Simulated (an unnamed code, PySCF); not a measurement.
Gas-phase enthalpy of formation at 298 K, by the atomisation route, of C#CC#C (SMILES; C4H2). Geometries: B3LYP-D3(BJ)/def2-TZVP minima from the unnamed code. Cores are frozen in the correlated levels unless marked. Open shells are spin-unrestricted. Spin-orbit coupling is left out. No relativistic terms. Basis-set limits of correlation are two-point, X^-3; Hartree-Fock from the larger set. The bracket is a focal-point correction in the basis named. Unstable Hartree-Fock reference: C#CC#C. Thermal terms are rigid-rotor harmonic-oscillator values from B3LYP-D3(BJ) frequencies (PySCF) at 298.15 K and 1 atm. 1 Eh = 627.5095 kcal/mol.

```tsv
species	count	E, RI-MP2/CBS(aug-cc-pVTZ,aug-cc-pVQZ)+[CCSD(T)-MP2]/aug-cc-pVTZ (unnamed code) (Eh)	E, PBE/def2-TZVPD (unnamed code) (Eh)	measured ΔHf at 0 K (kcal/mol)	H(298) - H(0) of the element (kcal/mol)
C#CC#C	1	-153.27048	-153.34144	-	-
C atom	4	-37.79159	-37.79605	169.98	0.25
H atom	2	-0.49995	-0.49962	51.63	1.01
```

Molecule: zero-point energy 23.52, H(298) - H(0) 3.31 kcal/mol. The route leaves out scalar relativity and anharmonic zero-point terms, the atoms' spin-orbit terms, and in the frozen-core level the core correlation. Atomic data: G2/97 table in ASE.

Q: Work out De, D0 and ΔHf at 0 and 298 K at both levels, and their errors against the measured value.

A: 
The atoms' values sum to 783.18 (0 K) and 3.02 (thermal), in kcal/mol.
- RI-MP2/CBS(aug-cc-pVTZ,aug-cc-pVQZ)+[CCSD(T)-MP2]/aug-cc-pVTZ: De = 692.91; D0 = 692.91 - 23.52 = 669.39; ΔHf(0 K) = 783.18 - 669.39 = 113.79; ΔHf(298 K) = 113.79 + 3.31 - 3.02 = 114.08; error +4.1.
- PBE/def2-TZVPD: De = 726.66; D0 = 726.66 - 23.52 = 703.14; ΔHf(0 K) = 783.18 - 703.14 = 80.04; ΔHf(298 K) = 80.04 + 3.31 - 3.02 = 80.33; error -29.7.
Measured: 110.0 kcal/mol (Active Thermochemical Tables 1.112 (ions: stationary electron), as tabulated in the package chemicals).
